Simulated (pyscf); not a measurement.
PySCF, gas phase, ωB97X-D3(BJ)/def2-SVP geometries.

Question: PBE/def2-TZVP puts the barrier of HO–SiH(F)–F (SMILES O[SiH](F)F) + H₂ (SMILES [H][H]) → HO–SiH₂–F (SMILES O[SiH2]F) + HF (SMILES F) (four-centre exchange; singlet surface; F–Si, H–H broken, H–Si, F–H formed) at 53.1 kcal/mol and the reaction energy at +33.7 kcal/mol, from the separated reactants. What do B3LYP-D3(BJ)/def2-TZVP, PBE0-D3(BJ)/def2-TZVP, ωB97M-D3(BJ)/def2-TZVP give on the same structures?

Answer: B3LYP-D3(BJ): ΔE‡ = 60.6 kcal/mol, ΔE = +35.1 kcal/mol; PBE0-D3(BJ): ΔE‡ = 56.7 kcal/mol, ΔE = +33.2 kcal/mol; ωB97M-D3(BJ): ΔE‡ = 60.1 kcal/mol, ΔE = +34.9 kcal/mol. PBE's barrier lies under all of them, by 3.5 to 7.5 kcal/mol. Its reaction energy lies among theirs. Low barriers are usual for a GGA, whose delocalisation error favours stretched bonds. The same reactants have a lower exit, to F–SiH₂–F + H₂O (barrier +54.7 kcal/mol at ωB97M-D3(BJ)/def2-TZVP, against +60.1 kcal/mol here). One saddle was located; it need not be the lowest between these sides.
